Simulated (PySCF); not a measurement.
# MP2/3-21G run of C2HCl2F (SMILES FC=C(Cl)Cl)

Aim: the vertical ionisation energy of C2HCl2F at MP2/3-21G, from 2 runs. 

The calculation is run with PySCF 2.14.0.

### Step 1. The system as given

C2HCl2F has 6 atoms, charge 0, and is taken as a singlet. As SMILES, `FC=C(Cl)Cl`. The shape is that of a GFN2-xTB optimisation.

Bond lengths: F1–C2 1.336 Å, C2–C3 1.329 Å, C3–Cl4 1.714 Å, C3–Cl5 1.714 Å, C2–H6 1.079 Å. Angles: F1–C2–C3 121.8°, C2–C3–Cl4 123.7°, C2–C3–Cl5 120.2°, Cl4–C3–Cl5 116.1°, F1–C2–H6 113.4°, C3–C2–H6 124.8°.

### Step 2. The energy at MP2/3-21G

start.xyz

```xyz
6

F      0.377390    -1.455220     1.030310
C      0.337900    -0.177220     0.642990
C     -0.250130     0.193360    -0.490060
Cl    -1.011930    -0.900910    -1.567580
Cl    -0.276230     1.844560    -0.948520
H      0.823010     0.495430     1.332860
```

job.py

```python
from pyscf import gto, scf, mp

mol = gto.M(
    atom='start.xyz',
    spin=0,
    basis='3-21g',
    verbose=4,
    max_memory=1860,
)

myscf = scf.RHF(mol)
myscf.conv_tol = 1e-10
myscf.kernel()
if not myscf.converged:
    myscf = myscf.newton().run(myscf.mo_coeff, myscf.mo_occ)

pt = mp.MP2(myscf, frozen=13).run()
etot = pt.e_tot
print('Final energy', etot)
```

Started as:

```bash
$ OMP_NUM_THREADS=1 python job.py
```

The program printed:

```text
PySCF version 2.14.0

[INPUT] num. atoms = 6
[INPUT] num. electrons = 56
[INPUT] charge = 0
[INPUT] spin (= nelec alpha-beta = 2S) = 0
[INPUT] symmetry False subgroup None
[INPUT] Mole.unit = angstrom
[INPUT] Symbol           X                Y                Z      unit          X                Y                Z       unit  Magmom
[INPUT]  1 F      0.377390000000  -1.455220000000   1.030310000000 AA    0.713163742150  -2.749967250990   1.947003723401 Bohr   0.0
[INPUT]  2 C      0.337900000000  -0.177220000000   0.642990000000 AA    0.638538457491  -0.334897263795   1.215075000834 Bohr   0.0
[INPUT]  3 C     -0.250130000000   0.193360000000  -0.490060000000 AA   -0.472677195537   0.365397443446  -0.926079184604 Bohr   0.0
[INPUT]  4 Cl    -1.011930000000  -0.900910000000  -1.567580000000 AA   -1.912270557231  -1.702473162882  -2.962296878346 Bohr   0.0
[INPUT]  5 Cl    -0.276230000000   1.844560000000  -0.948520000000 AA   -0.521999047389   3.485713220328  -1.792443023672 Bohr   0.0
[INPUT]  6 H      0.823010000000   0.495430000000   1.332860000000 AA    1.555263497778   0.936227013893   2.518740362388 Bohr   0.0

nuclear repulsion = 264.118212555583
number of shells = 31
number of NR pGTOs = 102
number of NR cGTOs = 55
basis = 3-21g
ecp = {}

******** <class 'pyscf.scf.hf.RHF'> ********
method = RHF
initial guess = minao
damping factor = 0
level_shift factor = 0
DIIS = <class 'pyscf.scf.diis.CDIIS'>
diis_start_cycle = 1
diis_space = 8
diis_damp = 0
SCF conv_tol = 1e-10
SCF conv_tol_grad = None
SCF max_cycles = 50
direct_scf = True
direct_scf_tol = 1e-13
Set gradient conv threshold to 1e-05
Initial guess from minao.
init E= -1089.63597116403
  HOMO = -0.201799117663696  LUMO = 0.0875684017337042  gap/eV = 7.87409
cycle= 1 E= -1089.19095442748  delta_E= 0.445  |g|= 0.647  |ddm|= 2.78
  HOMO = -0.441476996787125  LUMO = 0.0202128278570317  gap/eV = 12.56322
cycle= 2 E= -1089.27963850086  delta_E= -0.0887  |g|= 0.422  |ddm|= 1.49
  HOMO = -0.391636586552834  LUMO = 0.119111452823808  gap/eV = 13.89816
cycle= 3 E= -1089.31667484852  delta_E= -0.037  |g|= 0.0502  |ddm|= 0.568
  HOMO = -0.380907499428182  LUMO = 0.136055846361031  gap/eV = 14.06729
cycle= 4 E= -1089.31786170244  delta_E= -0.00119  |g|= 0.0192  |ddm|= 0.135
  HOMO = -0.38291771630453  LUMO = 0.133789684979023  gap/eV = 14.06032
cycle= 5 E= -1089.31801194202  delta_E= -0.00015  |g|= 0.00438  |ddm|= 0.0487
  HOMO = -0.38309899239814  LUMO = 0.134071764486909  gap/eV = 14.07293
cycle= 6 E= -1089.31802594996  delta_E= -1.4e-05  |g|= 0.00163  |ddm|= 0.0157
  HOMO = -0.382868835387602  LUMO = 0.134336492094087  gap/eV = 14.07387
cycle= 7 E= -1089.31802702911  delta_E= -1.08e-06  |g|= 0.000419  |ddm|= 0.00399
  HOMO = -0.382861776074233  LUMO = 0.134362307161518  gap/eV = 14.07438
cycle= 8 E= -1089.31802711074  delta_E= -8.16e-08  |g|= 0.000157  |ddm|= 0.000979
  HOMO = -0.382869397284749  LUMO = 0.134360667867878  gap/eV = 14.07455
cycle= 9 E= -1089.31802712113  delta_E= -1.04e-08  |g|= 3.88e-05  |ddm|= 0.000312
  HOMO = -0.382871214352944  LUMO = 0.13435480721766  gap/eV = 14.07444
cycle= 10 E= -1089.3180271223  delta_E= -1.17e-09  |g|= 1.13e-05  |ddm|= 0.000117
  HOMO = -0.382871881286415  LUMO = 0.134352784961842  gap/eV = 14.07440
cycle= 11 E= -1089.3180271224  delta_E= -9.87e-11  |g|= 1.75e-06  |ddm|= 4.19e-05
  HOMO = -0.382871801126444  LUMO = 0.134352744957515  gap/eV = 14.07440
Extra cycle  E= -1089.3180271224  delta_E= -7.28e-12  |g|= 7.46e-07  |ddm|= 3.68e-06
converged SCF energy = -1089.3180271224

******** <class 'pyscf.mp.mp2.RMP2'> ********
nocc = 15, nmo = 42
frozen orbitals 13
E(RMP2) = -1089.70632268114  E_corr = -0.388295558741239
E(SCS-RMP2) = -1089.69969175699  E_corr = -0.381664634584925
E_corr(same-spin) = -0.0972577337360331
E_corr(oppo-spin) = -0.291037825005206
Final energy -1089.706322681145
```

It took 0.99 s on 1 thread of Arm Neoverse V1, shared host; peak memory 0.13 GiB.

### Step 3. The doublet cation, same level

calc.py

```python
from pyscf import gto, mp

mol = gto.Mole()
mol.atom = '''
F      0.713164    -2.749967     1.947004
C      0.638538    -0.334897     1.215075
C     -0.472677     0.365397    -0.926079
Cl    -1.912271    -1.702473    -2.962297
Cl    -0.521999     3.485713    -1.792443
H      1.555263     0.936227     2.518740
'''
mol.unit = 'bohr'
mol.basis = '3-21g'
mol.max_memory = 1860
mol.spin = 1
mol.charge = 1
mol.verbose = 4
mol.build()

calc0 = mol.UHF()
calc0.conv_tol = 1e-10
calc0.kernel()
if not calc0.converged:
    calc0 = calc0.newton().run(calc0.mo_coeff, calc0.mo_occ)

pt = mp.MP2(calc0, frozen=13).run()
e_final = pt.e_tot
print('Final energy', e_final)
```

Started as:

```bash
$ OMP_NUM_THREADS=1 python calc.py
```

The program printed:

```text
PySCF version 2.14.0

[INPUT] num. atoms = 6
[INPUT] num. electrons = 55
[INPUT] charge = 1
[INPUT] spin (= nelec alpha-beta = 2S) = 1
[INPUT] symmetry False subgroup None
[INPUT] Mole.unit = bohr
[INPUT] Symbol           X                Y                Z      unit          X                Y                Z       unit  Magmom
[INPUT]  1 F      0.377390136449  -1.455219867182   1.030310146370 AA    0.713164000000  -2.749967000000   1.947004000000 Bohr   0.0
[INPUT]  2 C      0.337899757906  -0.177219860405   0.642989999559 AA    0.638538000000  -0.334897000000   1.215075000000 Bohr   0.0
[INPUT]  3 C     -0.250129896526   0.193359765339  -0.490059902312 AA   -0.472677000000   0.365397000000  -0.926079000000 Bohr   0.0
[INPUT]  4 Cl    -1.011930234303  -0.900909913807  -1.567580064377 AA   -1.912271000000  -1.702473000000  -2.962297000000 Bohr   0.0
[INPUT]  5 Cl    -0.276229974923   1.844559883408  -0.948519987473 AA   -0.521999000000   3.485713000000  -1.792443000000 Bohr   0.0
[INPUT]  6 H      0.823009736587   0.495429992648   1.332859808233 AA    1.555263000000   0.936227000000   2.518740000000 Bohr   0.0

nuclear repulsion = 264.118215785155
number of shells = 31
number of NR pGTOs = 102
number of NR cGTOs = 55
basis = 3-21g
ecp = {}

******** <class 'pyscf.scf.uhf.UHF'> ********
method = UHF
initial guess = minao
damping factor = 0
level_shift factor = 0
DIIS = <class 'pyscf.scf.diis.CDIIS'>
diis_start_cycle = 1
diis_space = 8
diis_damp = 0
SCF conv_tol = 1e-10
SCF conv_tol_grad = None
SCF max_cycles = 50
direct_scf = True
direct_scf_tol = 1e-13
number electrons alpha = 28  beta = 27
Set gradient conv threshold to 1e-05
init E= -1089.6359716292
[... the frontier-level lines of each cycle are left out ...]

cycle= 1 E= -1088.6938980326  delta_E= 0.942  |g|= 0.642  |ddm|= 1.94
cycle= 2 E= -1088.84293467979  delta_E= -0.149  |g|= 0.517  |ddm|=  1.7
cycle= 3 E= -1088.96365833258  delta_E= -0.121  |g|= 0.0517  |ddm|= 0.713
cycle= 4 E= -1088.96576644807  delta_E= -0.00211  |g|= 0.0181  |ddm|= 0.111
cycle= 5 E= -1088.96616504048  delta_E= -0.000399  |g|= 0.00721  |ddm|= 0.0515
cycle= 6 E= -1088.96624867419  delta_E= -8.36e-05  |g|= 0.00383  |ddm|= 0.0169
cycle= 7 E= -1088.96628206141  delta_E= -3.34e-05  |g|= 0.0019  |ddm|= 0.0111
cycle= 8 E= -1088.96629496824  delta_E= -1.29e-05  |g|= 0.000946  |ddm|= 0.00849
cycle= 9 E= -1088.96629788431  delta_E= -2.92e-06  |g|= 0.000375  |ddm|= 0.00455
cycle= 10 E= -1088.96629835065  delta_E= -4.66e-07  |g|= 0.000147  |ddm|= 0.00204
cycle= 11 E= -1088.96629841332  delta_E= -6.27e-08  |g|= 8.32e-05  |ddm|= 0.000613
cycle= 12 E= -1088.96629843877  delta_E= -2.55e-08  |g|= 4.5e-05  |ddm|= 0.000454
cycle= 13 E= -1088.96629844572  delta_E= -6.95e-09  |g|= 2.1e-05  |ddm|= 0.000248
cycle= 14 E= -1088.96629844721  delta_E= -1.49e-09  |g|= 1e-05  |ddm|= 0.000118
cycle= 15 E= -1088.96629844749  delta_E= -2.76e-10  |g|= 5.08e-06  |ddm|= 4.44e-05
cycle= 16 E= -1088.96629844754  delta_E= -5.02e-11  |g|= 1.73e-06  |ddm|= 1.71e-05
Extra cycle  E= -1088.96629844755  delta_E= -6.59e-12  |g|= 1.06e-06  |ddm|= 3.51e-06
converged SCF energy = -1088.96629844755  <S^2> = 0.75544825  2S+1 = 2.0054409

******** <class 'pyscf.mp.ump2.UMP2'> ********
nocc = (np.int64(15), np.int64(14)), nmo = (42, 42)
frozen orbitals 13
E(UMP2) = -1089.35409993371  E_corr = -0.387801486161625
E(SCS-UMP2) = -1089.34271193659  E_corr = -0.376413489047937
E_corr(same-spin) = -0.102632647322323
E_corr(oppo-spin) = -0.285168838839303
Final energy -1089.3540999337076
```

Run time: 1.2 s. Hardware: 1 thread of Arm Neoverse V1, shared host; peak memory 0.13 GiB.

### Step 4. Summary of results

Level: MP2/3-21G, 13 core orbitals frozen.

| quantity | value |
| --- | --- |
| singlet C2HCl2F: total energy | -1089.70632 Eh |
| singlet C2HCl2F: dipole moment (Hartree–Fock density) | 1.85 D |
| singlet C2HCl2F: HOMO energy (Hartree–Fock orbitals) | -10.42 eV |
| singlet C2HCl2F: LUMO energy (Hartree–Fock orbitals) | 3.66 eV |
| singlet C2HCl2F: HOMO–LUMO gap (Hartree–Fock orbitals) | 14.07 eV |
| singlet C2HCl2F: correlation energy (13 core orbitals frozen) | -388.3 mEh |
| doublet cation: total energy | -1089.35410 Eh |
| doublet cation: HOMO energy (Hartree–Fock orbitals) (highest over α and β) | -18.18 eV |
| doublet cation: LUMO energy (Hartree–Fock orbitals) (lowest over α and β) | -8.65 eV |
| doublet cation: correlation energy (13 core orbitals frozen) | -387.8 mEh |
| doublet cation: ⟨S²⟩ of the reference determinant | 0.755 |
| vertical ionisation energy (to the doublet cation) | 9.584 eV |

Removing an electron at fixed nuclei costs 9.58 eV (221 kcal/mol).
